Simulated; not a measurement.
Computed with an electronic-structure code on PBE0-D4/def2-TZVP structures; ΔE is electronic, products minus reactants. CBS: MP2 limit from def2 TZ/QZ plus the TZ coupled-cluster correction, frozen cores. This one scheme is used for every species. DFT in def2-TZVPP. One conformer a species, not always the lowest.

Consider the formal exchange of groups at a C–C bond: `C[CH2][AlH2]` + `OC=S` → `CC(O)=S` + `[CH3][AlH2]`.

```
      level  ΔE (eV)
LDA (SPW92)    -0.76
    PBE0-D4    -0.72
```

Q: What does CCSD(T)/CBS give? (Best estimate.)

A: the program gave: -0.70 eV. The listed levels differ from it by -0.06, -0.02 eV.

Largest T1 diagnostic among the species: 0.018.

Leaving LDA and LC-ωPBE aside and taking each functional with its dispersion term where it has one, the values, not all of them listed here, spread over 0.10 eV, from B97M-V to BLYP-D4. LDA lies −0.08 eV from PBE without D4. From BLYP to BHLYP (50 % exact exchange), in def2-TZVPP and without D4, ΔE moves by −0.07 eV.

CCSD(T)/CBS has its own doubt, a few kJ/mol and more with outer-core shells, so smaller differences from it don't rank the levels.

Wall times of runs on species here (5 to 10 atoms): PBE0-D4/def2-TZVPP single point (4 runs), 1.2 to 2.6 s each; PBE0-D4/def2-TZVP vibrational analysis (4 runs), 22 to 98 s each. They ran on 2 threads of Arm Neoverse V1 or Intel Xeon Platinum 8259CL (where recorded). Some hosts were shared, and the program was a development build.
